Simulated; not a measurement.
Program: an electronic-structure code.

input.yaml

```yaml
crystal:
  periodic: [false, false, false]
  atoms:
    - { symbol: Al, position_ang: [-0.002536, -0.005511, -0.058405] }
    - { symbol: C, position_ang: [-0.008113, -0.009266, 2.064669] }
    - { symbol: H, position_ang: [-0.923691, -0.687424, 2.625924] }
    - { symbol: H, position_ang: [0.939429, -0.357474, 2.302018] }
    - { symbol: H, position_ang: [-0.200634, 1.05223, 2.52664] }
    - { symbol: H, position_ang: [1.351452, -0.561046, -0.939357] }
    - { symbol: H, position_ang: [-1.292785, 0.43996, -0.800527] }
basis:
  gaussian: { orbitals: def2-SVP }
hamiltonian:
  xc: pbe
  dispersion: d4
md:
  timestep: 0.25
  n_steps: 25
  ensemble: nve
  temperature: 1000.0
  initial_velocities: maxwell_boltzmann
  seed: 932955
  masses: [{ species: Al, mass: 0.0 }]
```

Launched with:

```bash
$ dft run input.yaml --threads 1 --pin off --max-ram 2048MiB --backend cpu --events-out ev --progress --plain --runs-dir out
```

Task: What does the program answer?

Result: The input was rejected before any iteration.

```
Error: invalid value for `md.masses[].mass`: must be finite and > 0; got 0 u
```

Run time: the PBE-D4/def2-SVP dynamics run behind this (7 atoms in its input) lasted 0.02 s of wall time on one thread of Arm Neoverse V2. The host was shared, so the time is rough. The program was a development build.
